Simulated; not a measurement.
in.yaml

```yaml
crystal:
  periodic: [false, false, false]
  atoms:
    - {symbol: B, position_ang: [0.000000, 0.000000, -2.722000]}
    - {symbol: Al, position_ang: [0.000000, 0.000000, -0.785000]}
    - {symbol: H, position_ang: [0.000000, 0.000000, 3.507000]}
basis:
  gaussian: {orbitals: 6-31G}
magnetization: {spin_polarized: false, initial_magnetization: 3}
correlation: {method: fic_nevpt4_sd, electrons: all, active_space: {window: {electrons: 3, orbitals: 8}}}
```

```sh
$ dft run in.yaml --threads 1 --pin off --events-out ev --progress --plain --max-ram 2393MiB
```

Log:

```
297 factors; integrals over basis functions are off by at most 1.0e-4 eV
mean field evaluation 1: about -7261.3851 eV, gradient 6.1e0 eV
mean field evaluation 2: about -7261.4034 eV, gradient 6.1e0 eV
mean field evaluation 4: about -7262.0197 eV, gradient 1.8e0 eV
mean field evaluation 8: about -7262.1408 eV, gradient 1.0e0 eV
mean field evaluation 16: about -7262.2016 eV, gradient 3.5e-1 eV
mean field evaluation 32: about -7262.5041 eV, gradient 1.6e-6 eV
mean field evaluation 64: about -7262.5038 eV, gradient 1.3e-1 eV
mean field evaluation 96: about -7260.3199 eV, gradient 6.0e0 eV
mean field evaluation 128: about -7260.6821 eV, gradient 8.7e-1 eV
mean field evaluation 160: about -7262.4931 eV, gradient 3.7e-1 eV
mean field evaluation 192: about -7262.1726 eV, gradient 4.4e-2 eV
mean field evaluation 224: about -7262.1727 eV, gradient 4.6e-6 eV
mean field -7262.50406486 eV, -266.8921016816 hartree, gradient 2.0e-6 eV, S^2 3.750000; 16 other end points of the search recorded, 0 dependent functions left out
reference -7262.50406486 eV, -266.8921016816 hartree; 11, 8 occupied and 13, 16 virtual orbitals, 297 factors
state -7262.61195143 eV, -266.8960664397 hartree
state -7262.61195143 eV, -266.8960664397 hartree; corrected -7264.52309941 eV, -266.9662998326 hartree
WARN: 1 active orbitals are nearly empty or full. The corrections depend on them more than the energy does, and are more stable in an active space without them
Total energy: -7264.52309941 eV, -266.9662998326 hartree
```

Ran on 1 thread of Arm Neoverse V1, shared host: 7 s wall, 0.2 GiB peak host memory.
